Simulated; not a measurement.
fcc Pd, treated with PBEsol (plane waves, PAW).

Settings: plane-wave cutoff 520 eV, 28×28×28 k mesh, Fermi–Dirac smearing of 0.04 eV, scalar-relativistic PAW data made under PBE.

Computed at the level's own relaxed cell.

Hill averages of the elastic tensor: K = 203.7 GPa, G = 51.2 GPa. Volume 14.553 Å³/atom, mean atomic mass 106.420 u.

Q: Work out the density, the sound velocities of a polycrystal and the elastic Debye temperature, and Pugh's ratio at this level.

A: ρ = 1.66054 × 106.420/14.553 = 12.143 g/cm³. v_l = √[(K + 4G/3)/ρ] = 4.733 km/s and v_t = √(G/ρ) = 2.053 km/s. The mean follows from 3/v_m³ = 1/v_l³ + 2/v_t³: v_m = 2.319 km/s. Θ_D = (ħ/k_B) v_m (6π²/V)^(1/3) = 76.38 K Å s/km × 2.319 × 1.5965 Å⁻¹ = 283 K, counting all atoms of the cell. K/G = 3.98, to be set beside Pugh's rough bound of 1.75 between brittle and ductile metals.
